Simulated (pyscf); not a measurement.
Optimised with ωB97X-D3(BJ)/def2-SVP in PySCF. MP2 and CC: frozen core, UHF for open shells. ΔMP2 is the change of the MP2 total energy from the triple- to the quadruple-zeta basis.

SMILES: F[SiH](F)[SiH]
```xyz
6

F      1.4407    -0.9897    -1.1477
Si     0.6363     0.1773    -0.3538
F      0.3242     1.3459    -1.4458
Si    -1.5186    -0.5156     0.3447
H      1.5834     0.7177     0.6583
H     -1.5866     0.7735     1.1620
```

Problem. List the bond dissociation enthalpies at 298 K of F–SiH(F)–SiH: [singlet] from CCSD(T)/def2-TZVPP + ΔMP2(QZVPP), from the weakest bond up.

Solution. H–Si to [F–Si(F)=SiH]• + H•: 71.7 kcal/mol; F–Si to F• + [F–SiH=SiH]•: 135.1 kcal/mol. Ring and multiple bonds, and those that leave no two simple radicals, are not listed. Both bonds are cut at the silicon that carries the fluorines; the radicals are drawn with a Si=Si double bond and the spin on the other silicon, and where it really sits was not checked. Other isomers of F–SiH(F)–SiH: [singlet], [F–SiH=SiH]•, [F–Si(F)=SiH]• were not searched in full and may lie lower. The CCSD(T) − MP2 part came from the unnamed code, without density fitting, on the same reference. Left out: the spin-orbit lowering of F.
